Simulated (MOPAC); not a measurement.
# C2H5OS (SMILES [CH2]S(C)=O): PM6-DH2

What is the vertical ionisation energy of C2H5OS at PM6-DH2? 

The calculation is run with MOPAC 23.2.5.

14 further runs of the same task are left out: 1 that didn't finish, 13 set aside as unsound or not needed.

## (1) The molecule

C2H5OS has 9 atoms, charge 0, and is taken as a doublet. As SMILES, `[CH2]S(C)=O`. Geometry: optimised at PM6-DH2.

Bond lengths: C1–S2 1.544 Å, S2–C3 1.781 Å, S2–O4 1.450 Å, C1–H5 1.076 Å, C1–H6 1.071 Å, C3–H7 1.094 Å, C3–H8 1.097 Å, C3–H9 1.097 Å. Some angles: C1–S2–C3 109.0°, C1–S2–O4 125.6°, C3–S2–O4 111.2°, S2–C1–H5 124.9°, S2–C1–H6 127.4°, S2–C3–H7 112.1°, S2–C3–H8 112.7°, S2–C3–H9 111.3°, H5–C1–H6 107.6°, H7–C3–H8 106.6°.

## (2) The harmonic vibrations at PM6-DH2

Contents of c2h5os.mop:

```
PM6-DH2 THERMO(200,600,200) UHF DOUBLET FORCE THREADS=1 AUX(PRECISION=6)
C2H5OS charge 0

C -0.533013 1 1.225849 1 -0.665106 1
S -0.371229 1 -0.310122 1 -0.666690 1
C 0.354758 1 -0.817112 1 0.878467 1
O 0.133084 1 -1.104978 1 -1.769449 1
H -0.845617 1 1.813175 1 -1.510802 1
H -0.361804 1 1.897767 1 0.151139 1
H -0.285137 1 -0.575560 1 1.731899 1
H 1.323689 1 -0.339664 1 1.067507 1
H 0.539414 1 -1.898156 1 0.896670 1
```

Command:

```console
mopac c2h5os.mop
```

c2h5os.out:

```text
MOPAC v23.2.5
PM6-DH2 CALCULATION RESULTS
[...]
           Empirical Formula: C2 H5 O S  =     9 atoms
      MOLECULAR POINT GROUP   :   C1
[...]
 DIPOLE           X         Y         Z       TOTAL
 POINT-CHG.     0.213     2.447     3.131     3.979
 HYBRID        -0.364     0.738    -0.706     1.084
 SUM           -0.151     3.185     2.425     4.006
          GRADIENT NORM =   0.05862
[...]
          ZERO POINT ENERGY      38.214 KCAL/MOL
[...]
 FREQUENCY            93.53         C 3 -- H 7         +33.4% (555.5%)      0.0%
[...]
 FREQUENCY           282.48         S 2 -- C 3         +19.7% (130.9%)      3.4%
[...]
 FREQUENCY          2695.11         C 3 -- H 7         +59.3% ( 79.4%)     98.9%
[...]
 FREQUENCY          2747.57         C 1 -- H 5         +53.4% ( 75.4%)     98.3%
[...]
 FREQUENCY          2788.33         C 3 -- H 7         +35.1% ( 57.0%)     96.3%
[...]
 FREQUENCY          2834.84         C 1 -- H 6         +53.5% ( 71.9%)     96.6%
[...]
   TEMP. (K)   PARTITION FUNCTION   H.O.F.    ENTHALPY  HEAT CAPACITY ENTROPY
                                   KCAL/MOL   CAL/MOLE    CAL/K/MOL  CAL/K/MOL
 298.00  VIB.     0.7767D+01                  1694.1891    12.3444     9.7587
         ROT.     0.5392D+05                   888.2803     2.9808    24.6317
         INT.     0.4188D+06                  2582.4694    15.3252    34.3905
         TRA.     0.6548D+27                  1480.4672     4.9680    38.9414
         TOT.                       -6.673    4062.9366    20.2932    73.3318
 200.00  VIB.     0.3131D+01                   703.8102     7.9136     5.7874
         ROT.     0.2964D+05                   596.1613     2.9808    23.4431
[...]
           FORCE CONSTANT IN CARTESIAN COORDINATES (Millidynes/A)
    ATOM   CHEMICAL       X               Y               Z
   NUMBER   SYMBOL  FORCE CONSTANT  FORCE CONSTANT  FORCE CONSTANT
      1       C        8.859096        6.035629        1.885219
      2       S       10.143501        6.620732        3.806810
      3       C        6.204573        5.430360        5.994886
      4       O        2.835934        2.808215        2.332251
      5       H        1.937095        2.960458        0.280884
      6       H        2.089517        2.831825        0.265503
      7       H        0.792157        1.508580        2.951621
      8       H        0.928503        1.613833        2.685652
      9       H        4.108073        0.641921        0.515177
[...]
 * JOB ENDED NORMALLY *
[...]
```

Run time: 0.5 s. Hardware: 1 thread of Arm Neoverse N1, shared host.

## (3) The singlet cation: the energy at PM6-DH2

Contents of input.mop:

```
DISP CHARGE=1 1SCF PM6-DH2 AUX(PRECISION=6) THREADS=1
C2H5OS charge 1

C     -0.533013 +1     1.225849 +1    -0.665106 +1
S     -0.371229 +1    -0.310122 +1    -0.666690 +1
C      0.354758 +1    -0.817112 +1     0.878467 +1
O      0.133084 +1    -1.104978 +1    -1.769449 +1
H     -0.845617 +1     1.813175 +1    -1.510802 +1
H     -0.361804 +1     1.897767 +1     0.151139 +1
H     -0.285137 +1    -0.575560 +1     1.731899 +1
H      1.323689 +1    -0.339664 +1     1.067507 +1
H      0.539414 +1    -1.898156 +1     0.896670 +1
```

Command:

```console
mopac input.mop
```

input.out:

```text
MOPAC v23.2.5
PM6-DH2 CALCULATION RESULTS
[...]
           Empirical Formula: C2 H5 O S  =     9 atoms
      MOLECULAR POINT GROUP   :   C1
[...]
     SCF FIELD WAS ACHIEVED
[...]
                              SUM =        169.33054 KCAL/MOL = FINAL HEAT OF FORMATION
          TOTAL ENERGY            =       -769.73219 EV
          ELECTRONIC ENERGY       =      -2330.17704 EV
          CORE-CORE REPULSION     =       1560.44486 EV
          COSMO AREA              =        106.20 SQUARE ANGSTROMS
          COSMO VOLUME            =         90.90 CUBIC ANGSTROMS
          IONIZATION POTENTIAL    =         15.693527 EV
          HOMO LUMO ENERGIES (EV) =        -15.694 -7.181
          NO. OF FILLED LEVELS    =         12
          MOLECULAR WEIGHT        =         77.1209         POINT GROUP:  C1
[...]
                             CARTESIAN COORDINATES
   1    C       -0.533013000     1.225849000    -0.665106000
   2    S       -0.371229000    -0.310122000    -0.666690000
   3    C        0.354758000    -0.817112000     0.878467000
   4    O        0.133084000    -1.104978000    -1.769449000
   5    H       -0.845617000     1.813175000    -1.510802000
   6    H       -0.361804000     1.897767000     0.151139000
   7    H       -0.285137000    -0.575560000     1.731899000
   8    H        1.323689000    -0.339664000     1.067507000
   9    H        0.539414000    -1.898156000     0.896670000
           Empirical Formula: C2 H5 O S  =     9 atoms
      MOLECULAR POINT GROUP   :   C1
[...]
              NET ATOMIC CHARGES AND DIPOLE CONTRIBUTIONS
  ATOM NO.   TYPE          CHARGE      No. of ELECS.   s-Pop       p-Pop       d-Pop
    1          C          -1.032047        5.0320     1.15726     3.87479
    2          S           2.178596        3.8214     1.32717     2.15372     0.34052
    3          C          -0.881520        4.8815     1.14174     3.73978
    4          O          -0.625754        6.6258     1.89477     4.73098
    5          H           0.287363        0.7126     0.71264
    6          H           0.290912        0.7091     0.70909
    7          H           0.250938        0.7491     0.74906
    8          H           0.271570        0.7284     0.72843
    9          H           0.259943        0.7401     0.74006
 DIPOLE           X         Y         Z       TOTAL
 POINT-CHG.    -2.042     0.465     3.433     4.021
 HYBRID        -0.250    -0.053     0.298     0.392
 SUM           -2.292     0.412     3.731     4.398
[...]
 * JOB ENDED NORMALLY *
[...]
```

Wall time 0.04 s (1 thread of Arm Neoverse N1, shared host).

## (4) Results

At PM6-DH2:

```
                                          quantity           value
                 run 2, PM6-DH2: heat of formation   -6.7 kcal/mol
        run 2, PM6-DH2: lowest harmonic wavenumber         94 cm⁻¹
       run 2, PM6-DH2: highest harmonic wavenumber       2835 cm⁻¹
                 run 2, PM6-DH2: zero-point energy    159.9 kJ/mol
                      singlet cation: total energy    -28.28714 Eh
                       singlet cation: HOMO energy       -15.69 eV
                       singlet cation: LUMO energy        -7.18 eV
                     singlet cation: HOMO–LUMO gap         8.51 eV
                 singlet cation: dispersion energy    -1.25 kJ/mol
                 singlet cation: heat of formation  169.3 kcal/mol
vertical ionisation energy (to the singlet cation)        7.632 eV
```

Removing an electron at fixed nuclei costs 7.63 eV (736 kJ/mol). Only the singlet of the ionised species was computed; a triplet could lie lower. All 21 modes (run 2, PM6-DH2) are real, so the shape is a minimum at this level.
